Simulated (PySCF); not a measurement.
Molecule: `C=C(C)C[S-]`, [C4H7S]-.

Geometry (Å), atoms numbered from 1 in this order:
```xyz
12

C    -0.2932    1.7124   -0.2282
C    -0.1791    0.3960    0.0143
C    -1.3518   -0.5319   -0.0857
C     1.1271   -0.2602    0.3777
S     1.6256   -1.5372   -0.8238
H    -1.2452    2.1609   -0.5371
H     0.5775    2.3746   -0.1644
H    -1.0252   -1.3843   -0.7069
H    -2.2452   -0.0459   -0.5092
H    -1.6080   -0.9336    0.9127
H     1.8913    0.5367    0.4790
H     1.0056   -0.6932    1.3974
```

Total charge -1.

Geometry PBE0-D3(BJ)/def2-SVP throughout; GIAO in PySCF 2.14.0 with density-fitted response routines, gas phase, one conformer, non-relativistic; equivalent atoms averaged; functional PBE0.

For orientation, cc-pVDZ gives these absolute shieldings σ: C2 32.6, C1 103.4, C4 148.8, C3 171.9, S5 639.0, H7 27.10, H6 27.64, H8/H9/H10 29.16, H11/H12 28.21 ppm.

A run gave: C2 41.4, C1 104.1, C4 155.9, C3 174.7, S5 644.6, H7 28.28, H6 28.70, H8/H9/H10 30.57, H11/H12 29.74 ppm (absolute shieldings σ).

Which basis set was used in that run?
A. 6-31G
B. STO-3G
C. 6-311+G(2d,p)
D. def2-SVP

Results:

A. H11/H12 tells them apart best: 6-31G gives 29.74, 6-311+G(2d,p) gives 27.89, def2-SVP gives 28.32, STO-3G gives 32.53 ppm.

Wall-clock times with 12 atoms in the input: PBE0/STO-3G NMR shielding, 2.8 s; PBE0/6-31G NMR shielding, 4.8 s; PBE0/def2-SVP NMR shielding, 7.9 s; PBE0/cc-pVDZ NMR shielding, 9.1 s; PBE0/6-311+G(2d,p) NMR shielding, 17 s. They ran on one thread (processor not recorded). The times give a sense of scale, and aren't a controlled comparison.
